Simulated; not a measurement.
Gas-phase electronic energies from the program, PBE0-D4/def2-TZVP geometries. CCSD(T)/CBS adds triple-zeta CCSD(T) − MP2 to the extrapolated MP2 energy (def2 sets, frozen cores). This one scheme is used for every species, atoms too. For atomizations the MP2-based limit and the directly extrapolated one differ by several kJ/mol either way, and by 10 to 25 for some Ge, Se and Sn compounds, so smaller differences from it don't rank the levels. DFT in def2-TZVPP. B3LYP here is the variant with VWN-RPA as its local correlation; programs differ in this. HSE06 is defined as in plane-wave codes. No spin–orbit coupling; open shells (•) take unrestricted orbitals. Spin–orbit coupling would lower the free atoms: a little for C, F, O. Each species was taken in one conformer, which may not be the lowest.

Consider the atomization: `C=C(F)OC` → 3 C• + F• + 5 H• + O•.

Q: What is ΔE at CCSD(T)/CBS? (Estimate.)

A: The calculation gave: +4029.2 kJ/mol.

Q: What do these levels give: B3LYP-D4, ωB97X-V, PBE, PBE0, B3LYP, HSE06, HF/def2-SVP, MP2/def2-SVP, CCSD(T)/def2-SVP, CCSD/def2-TZVPP, MP2/def2-QZVPP, SCS-MP2/def2-QZVPP? (Estimate.)

A: The calculation gave: B3LYP-D4 4037.5, ωB97X-V 4040.1, PBE 4157.2, PBE0 4050.6, B3LYP 4014.2, HSE06 4055.6, HF/def2-SVP 2928.1, MP2/def2-SVP 3920.8, CCSD(T)/def2-SVP 3851.2, CCSD/def2-TZVPP 3859.1, MP2/def2-QZVPP 4081.6, SCS-MP2/def2-QZVPP 4045.5 kJ/mol.

Largest T1 diagnostic among the species: 0.012.

Leaving LDA and LC-ωPBE aside and taking each functional with its dispersion term where it has one, the values, not all of them listed here, spread over 292.3 kJ/mol, from BHLYP-D4 to PBE-D4. LDA lies +568.4 kJ/mol from PBE without D4, its usual overbinding. From PBE to PBE0 (25 % exact exchange), in def2-TZVPP and without D4, ΔE moves by −106.6 kJ/mol: exact exchange takes away binding that semilocal exchange gives to molecules. In def2-TZVPP, CCSD(T) changes the Hartree–Fock value by +1051.1 kJ/mol (the triples alone add +69.3 kJ/mol) and MP2 changes it by +1144.9 kJ/mol; breaking electron pairs costs correlation energy, which Hartree–Fock lacks.

Wall-clock times of runs on species here (10 atoms): PBE-D4/def2-TZVPP single point, 1.9 s; PBE0-D4/def2-TZVPP single point, 1.9 s; B3LYP-D4/def2-TZVPP single point, 2.8 s; wB97X-V/def2-TZVPP single point, 4.8 s; PBE0-D4/def2-TZVP relaxation, 55 s; PBE0-D4/def2-TZVP vibrational analysis, 99 s. They ran on 4 threads of Intel Xeon Platinum 8259CL. The hosts were shared, so the times are rough. The program was a development build.
